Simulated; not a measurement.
System: bcc Mo. Method: PBE (plane waves, PAW).

Numerical settings: plane-wave cutoff 500 eV, 18×18×1 k mesh (along the axes of the cell as run), Fermi–Dirac smearing 0.1 eV, scalar-relativistic PAW data made under PBE.

Predict the surface energy of the (111) face and work function of the (111) face.


surface energy of the (111) face: 3.00 J/m²
work function of the (111) face: 3.97 eV

The slab of 18 atoms is relaxed and unreconstructed.

Static lattice: no zero-point or thermal effects.

Cost on a shared machine: about 70 core-minutes (a rough figure).
